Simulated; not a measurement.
Antifluorite Na2Se was calculated with HSE06-D3(BJ) (plane waves, PAW).

Numerical settings: plane-wave cutoff 460 eV, 6×6×6 k mesh, Fermi–Dirac smearing 0.01 eV, scalar-relativistic PAW data made under PBE.

Pressure at four volumes; x = ln(V/24.158 Å³). One pressure is withheld.

| V (Å³/atom) | x | P (GPa) |
|---|---|---|
| 22.950 | -0.0513 | 1.767 |
| 24.158 | 0.0000 | 0.001 |
| 24.761 | 0.0247 | -0.720 |
| 25.365 | 0.0488 | ? |

**Question.** Pass a parabola P(x) through the three rows shown, estimate the bulk modulus and its pressure derivative near zero pressure, and predict the withheld pressure.

**Answer.** Slopes between the rows: (0.001 − (1.767))/(0.0000 − (-0.0513)) = -34.42 and (-0.720 − (0.001))/(0.0247 − (0.0000)) = -29.19 GPa. Their difference over the span 0.0760 is c = 5.23/0.0760 = 68.8 GPa, so P(x) = 1.767 + (-34.42)(x − (-0.0513)) + 68.8 (x − (-0.0513))(x − (0.0000)). At the middle row B = −dP/dx = −[-34.42 + 68.8 × 0.0513] = 30.9 GPa, and B′ = dB/dP = 2c/B = 4.5. At x = 0.0488 the parabola gives -1.342 GPa; the run gives -1.351 GPa. The Birch–Murnaghan fit to the energies at all volumes has B0 = 30.8 GPa and B′ = 4.3.

Note: the volume lies 8 % below that of the published cell.

The program is an electronic-structure code.
